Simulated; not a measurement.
Born–Oppenheimer molecular dynamics of C$_{3}$H$_{6}$O$_{2}$ (11 atoms, charge 0, multiplicity 1). It starts at the highest image of a converged band. Of that band: Neighbouring images differ by up to 1.6 eV, so the band resolves the path poorly. A vibrational analysis at the climbing image gives 2 clearly imaginary modes (377i, 179i cm⁻¹): a point of higher order. A lower path may pass nearby, or the ends, which weren't checked, may share the extra mode.

Computed with UKS LDA/6-31G.

```json
{
 "ensemble": "NVE (velocity Verlet)",
 "time step": "0.5 fs",
 "steps asked": "200",
 "starting velocities drawn for": "100 K",
 "seed": "10275"
}
```

First frame:

```xyz
11
Properties=species:S:1:pos:R:3
O -1.478 0.938 -0.166
C -0.121 0.608 0.249
C 0.003 -0.445 1.316
O 0.483 -1.578 -0.116
C 0.559 -0.242 -0.811
H -1.580 1.914 -0.289
H 0.426 1.541 0.509
H 1.260 -1.641 0.523
H -1.010 -0.826 1.588
H 1.601 0.007 -1.080
H -0.078 -0.333 -1.703
```

Question: What does the run give?

Answer: All steps were run.

```yaml
steps_done: 200
time_covered: 100 fs
mean_temperature_over_the_second_half: 52 K
spread_of_the_potential_energy_over_the_second_half: 1.7 meV per atom
mean_potential_energy_of_the_second_half_above_the_start: 5.1 meV per atom
```

The conserved energy stayed within 0.094 meV per atom of its start (net change 0.001 meV per atom), so the integration is sound. A run of 0.1 ps of so small a system gives no equilibrium averages. The orbitals were unrestricted but ended closed-shell. Limits of this set-up: no polarisation functions.

Question: What happens to the structure?

Answer: Between its relaxed ends the band would form O4–H8 and break C3–O4, C3–H8. These pairs go: O4–H8 1.01 → 1.00 Å, C3–O4 1.89 → 1.87 Å, C3–H8 1.91 → 2.12 Å. In the last frame they stand as after the step (other bonds may differ from the relaxed reactants and products). It ends as one piece, C3H6O2. Pairs count as bonded within 1.25 times the sum of covalent radii (0.12 Å more for H–H). This is one draw of velocities; another would differ in detail.

Question: How do temperature and energy run in time?

Answer: 
```
time (fs)  T (K)  potential energy less start (eV)  conserved less start (meV/atom)
        0    100                             0.000                             0.00
        3     56                             0.052                             0.07
        6     53                             0.055                             0.02
        9     42                             0.067                             0.03
       12     41                             0.069                             0.07
       15     77                             0.027                             0.01
       18     56                             0.052                             0.07
       21     52                             0.056                             0.05
       24     50                             0.058                             0.02
       27     25                             0.089                             0.09
       30     49                             0.060                             0.03
       33     64                             0.043                             0.04
       36     51                             0.058                             0.08
       39     58                             0.048                             0.01
       42     24                             0.089                             0.07
       45     33                             0.079                             0.06
       48     68                             0.037                             0.00
       51     52                             0.057                             0.07
       54     54                             0.054                             0.03
       57     50                             0.058                             0.00
       60     15                             0.099                             0.08
       63     49                             0.060                             0.01
       66     63                             0.043                             0.02
       69     49                             0.060                             0.08
       72     61                             0.045                             0.00
       75     32                             0.080                             0.05
       78     35                             0.077                             0.07
       81     72                             0.033                             0.01
       84     62                             0.045                             0.07
       87     67                             0.039                             0.05
       90     69                             0.036                             0.02
       93     36                             0.075                             0.09
       96     62                             0.044                             0.02
       99     66                             0.040                             0.05
```

The run took 11 min on 1 thread of AMD EPYC (Zen 3), with other jobs on the host, peak memory 0.13 GiB.
